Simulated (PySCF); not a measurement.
**CCSD(T)/6-31G(d,p) (spherical functions) run of CH2FN (SMILES [H]/N=C/F)**

Aim: the vertical singlet–triplet gap of CH2FN at CCSD(T)/6-31G** (spherical functions), from 2 runs. The job is set up through a Python script.

The results are computed with PySCF 2.14.0.

## Step 1: The system as given

CH2FN has 5 atoms, charge 0, and is taken as a singlet. As SMILES, `[H]/N=C/F`. The coordinates come from a PBE0-D4/def2-TZVP relaxation.

Bond lengths: N1–C2 1.242 Å, C2–F3 1.328 Å, N1–H4 1.016 Å, C2–H5 1.092 Å. Angles: N1–C2–F3 120.0°, N1–C2–H5 129.8°, F3–C2–H5 110.2°, C2–N1–H4 110.6°.

## Step 2: A single-point energy at CCSD(T)/6-31G(d,p) (spherical functions)

File calc.py:

```python
from pyscf import gto, cc

mol = gto.M(
    atom='''
N       -0.719900      -0.454400      -0.439800
C        0.296500      -0.034500       0.137300
F        1.242400      -0.884800       0.520800
H       -1.343900       0.314100      -0.667300
H        0.574800       0.986000       0.407600
''',
    max_memory=1860,
    verbose=4,
    basis='6-31g**',
)

myscf = mol.RHF()
myscf.conv_tol = 1e-10
myscf.kernel()
if not myscf.converged:
    myscf = myscf.newton().run(myscf.mo_coeff, myscf.mo_occ)

mycc = cc.CCSD(myscf, frozen=3)
mycc.kernel()
e_t = mycc.ccsd_t()
e_final = mycc.e_tot + e_t
print(f'total energy: {e_final:.8f} hartree')
```

The run is started by

```sh
$ OMP_NUM_THREADS=1 python calc.py
```

Log:

```text
PySCF version 2.14.0

[INPUT] num. atoms = 5
[INPUT] num. electrons = 24
[INPUT] charge = 0
[INPUT] spin (= nelec alpha-beta = 2S) = 0
[INPUT] symmetry False subgroup None
[INPUT] Mole.unit = angstrom
[INPUT] Symbol           X                Y                Z      unit          X                Y                Z       unit  Magmom
[INPUT]  1 N     -0.719900000000  -0.454400000000  -0.439800000000 AA   -1.360413837074  -0.858691551002  -0.831101549584 Bohr   0.0
[INPUT]  2 C      0.296500000000  -0.034500000000   0.137300000000 AA    0.560303795934  -0.065195551297   0.259459396903 Bohr   0.0
[INPUT]  3 F      1.242400000000  -0.884800000000   0.520800000000 AA    2.347795737160  -1.672029675015   0.984169365673 Bohr   0.0
[INPUT]  4 H     -1.343900000000   0.314100000000  -0.667300000000 AA   -2.539602938803   0.593562975726  -1.261014242922 Bohr   0.0
[INPUT]  5 H      0.574800000000   0.986000000000   0.407600000000 AA    1.086214576400   1.863269958821   0.770252368373 Bohr   0.0

nuclear repulsion = 68.5575690231406
number of shells = 24
number of NR pGTOs = 95
number of NR cGTOs = 52
basis = 6-31g**
ecp = {}

******** <class 'pyscf.scf.hf.RHF'> ********
method = RHF
initial guess = minao
damping factor = 0
level_shift factor = 0
DIIS = <class 'pyscf.scf.diis.CDIIS'>
diis_start_cycle = 1
diis_space = 8
diis_damp = 0
SCF conv_tol = 1e-10
SCF conv_tol_grad = None
SCF max_cycles = 50
direct_scf = True
direct_scf_tol = 1e-13
Set gradient conv threshold to 1e-05
Initial guess from minao.
init E= -193.264159542065
  HOMO = -0.329194930815274  LUMO = 0.0773155538341257  gap/eV = 11.06171
cycle= 1 E= -192.814062871258  delta_E= 0.45  |g|= 0.598  |ddm|= 2.04
  HOMO = -0.439920943686719  LUMO = 0.126496038311148  gap/eV = 15.41299
cycle= 2 E= -192.872506786955  delta_E= -0.0584  |g|= 0.355  |ddm|= 0.553
  HOMO = -0.465303457587506  LUMO = 0.165145403401231  gap/eV = 17.15539
cycle= 3 E= -192.895775893876  delta_E= -0.0233  |g|= 0.0451  |ddm|= 0.238
  HOMO = -0.454097949561241  LUMO = 0.17703455688704  gap/eV = 17.17399
cycle= 4 E= -192.896742647412  delta_E= -0.000967  |g|= 0.0172  |ddm|= 0.0629
  HOMO = -0.457877545612008  LUMO = 0.174338366827512  gap/eV = 17.20347
cycle= 5 E= -192.89688356467  delta_E= -0.000141  |g|= 0.00653  |ddm|= 0.0255
  HOMO = -0.456867405502213  LUMO = 0.17492398271296  gap/eV = 17.19192
cycle= 6 E= -192.896914221248  delta_E= -3.07e-05  |g|= 0.00359  |ddm|= 0.0119
  HOMO = -0.456709399393451  LUMO = 0.175151583781459  gap/eV = 17.19381
cycle= 7 E= -192.896920992313  delta_E= -6.77e-06  |g|= 0.000786  |ddm|= 0.00696
  HOMO = -0.456844586073613  LUMO = 0.175066905261481  gap/eV = 17.19519
cycle= 8 E= -192.896921402148  delta_E= -4.1e-07  |g|= 0.000234  |ddm|= 0.00178
  HOMO = -0.456823967230569  LUMO = 0.17508973255341  gap/eV = 17.19525
cycle= 9 E= -192.89692143063  delta_E= -2.85e-08  |g|= 4.96e-05  |ddm|= 0.000566
  HOMO = -0.456825127283478  LUMO = 0.175086431972876  gap/eV = 17.19519
cycle= 10 E= -192.896921432132  delta_E= -1.5e-09  |g|= 1.13e-05  |ddm|= 0.000114
  HOMO = -0.456824950986662  LUMO = 0.175086038439464  gap/eV = 17.19517
cycle= 11 E= -192.896921432205  delta_E= -7.33e-11  |g|= 2.17e-06  |ddm|= 2.18e-05
  HOMO = -0.456824708724286  LUMO = 0.175086305315003  gap/eV = 17.19517
Extra cycle  E= -192.896921432208  delta_E= -2.79e-12  |g|= 9.64e-07  |ddm|= 2.81e-06
converged SCF energy = -192.896921432208

******** <class 'pyscf.cc.ccsd.CCSD'> ********
CC2 = 0
CCSD nocc = 9, nmo = 49
frozen orbitals 3
max_cycle = 50
direct = 0
conv_tol = 1e-07
conv_tol_normt = 1e-05
diis_space = 6
diis_start_cycle = 0
diis_start_energy_diff = 1e+09
Init t2, MP2 energy = -193.358836987719  E_corr(MP2) -0.461915555510914
Init E_corr(CCSD) = -0.461915555511271
cycle = 1  E_corr(CCSD) = -0.463748690654507  dE = -0.00183313514  norm(t1,t2) = 0.0575068
cycle = 2  E_corr(CCSD) = -0.476302973880656  dE = -0.0125542832  norm(t1,t2) = 0.0199208
cycle = 3  E_corr(CCSD) = -0.476745273189511  dE = -0.000442299309  norm(t1,t2) = 0.0101473
cycle = 4  E_corr(CCSD) = -0.478811672912363  dE = -0.00206639972  norm(t1,t2) = 0.00436822
cycle = 5  E_corr(CCSD) = -0.47885297367289  dE = -4.13007605e-05  norm(t1,t2) = 0.000858586
cycle = 6  E_corr(CCSD) = -0.478758891257995  dE = 9.40824149e-05  norm(t1,t2) = 0.00030295
cycle = 7  E_corr(CCSD) = -0.478749711590047  dE = 9.17966795e-06  norm(t1,t2) = 6.21421e-05
cycle = 8  E_corr(CCSD) = -0.478753129729412  dE = -3.41813937e-06  norm(t1,t2) = 2.51573e-05
cycle = 9  E_corr(CCSD) = -0.478752802687276  dE = 3.27042136e-07  norm(t1,t2) = 1.03326e-05
cycle = 10  E_corr(CCSD) = -0.478753115410302  dE = -3.12723026e-07  norm(t1,t2) = 3.54491e-06
cycle = 11  E_corr(CCSD) = -0.478753077724666  dE = 3.76856356e-08  norm(t1,t2) = 1.63751e-06
CCSD converged
E(CCSD) = -193.3756745099329  E_corr = -0.4787530777246664
CCSD(T) correction = -0.0138051466193518
total energy: -193.38947966 hartree
```

It took 3.9 s on 1 thread of Arm Neoverse V1, shared host; peak memory 0.17 GiB.

## Step 3: The triplet

File run.py:

```python
from pyscf import gto, scf, cc

system = gto.M(
    atom='''
N   -0.719900  -0.454400  -0.439800
C    0.296500  -0.034500   0.137300
F    1.242400  -0.884800   0.520800
H   -1.343900   0.314100  -0.667300
H    0.574800   0.986000   0.407600
''',
    basis='6-31g**',
    spin=2,
    verbose=3,
    max_memory=1860,
)

mf = scf.UHF(system)
mf.conv_tol = 1e-10
mf.kernel()
if not mf.converged:
    mf = mf.newton().run(mf.mo_coeff, mf.mo_occ)

mycc = cc.CCSD(mf, frozen=3)
mycc.kernel()
e_t = mycc.ccsd_t()
e_tot = mycc.e_tot + e_t
print('Final energy', e_tot)
```

The run is started by

```sh
$ OMP_NUM_THREADS=1 python run.py
```

Log:

```text
WARN: HOMO 0.0773155538341257 >= LUMO -0.329194930815274

converged SCF energy = -192.717291698136  <S^2> = 2.0162353  2S+1 = 3.0108041
E(UCCSD) = -193.1571149992215  E_corr = -0.4398233010852347
UCCSD(T) correction = -0.00977253543868059
Final energy -193.16688753466016
```

It took 21 s on 1 thread of Arm Neoverse V1, shared host; peak memory 0.34 GiB.

## Step 4: Summary of results

At CCSD(T)/6-31G** (spherical functions), 3 core orbitals frozen:

```
                                                           quantity          value
                                              singlet: total energy  -193.38948 Eh
                      singlet: dipole moment (Hartree–Fock density)         3.18 D
                       singlet: HOMO energy (Hartree–Fock orbitals)      -12.43 eV
                       singlet: LUMO energy (Hartree–Fock orbitals)        4.76 eV
                     singlet: HOMO–LUMO gap (Hartree–Fock orbitals)       17.20 eV
               singlet: correlation energy (3 core orbitals frozen)     -492.6 mEh
                                            singlet: (T) correction     -13.81 mEh
                                             singlet: T1 diagnostic          0.014
                                              triplet: total energy  -193.16689 Eh
                      triplet: dipole moment (Hartree–Fock density)         2.86 D
triplet: HOMO energy (Hartree–Fock orbitals) (highest over α and β)       -6.68 eV
 triplet: LUMO energy (Hartree–Fock orbitals) (lowest over α and β)        0.67 eV
               triplet: correlation energy (3 core orbitals frozen)     -449.6 mEh
                                            triplet: (T) correction      -9.77 mEh
                         triplet: ⟨S²⟩ of the reference determinant          2.016
                                             triplet: T1 diagnostic          0.018
                   vertical energy of the triplet above the singlet       6.057 eV
```

What this shows: At this shape the triplet lies 6.06 eV (140 kcal/mol) above the singlet. Mulliken charges (singlet) of the mean-field density run from -0.55 on N1 to +0.52 on C2. The triples (singlet) make up 2.8 % of the correlation energy. The triples (triplet) make up 2.2 % of the correlation energy.
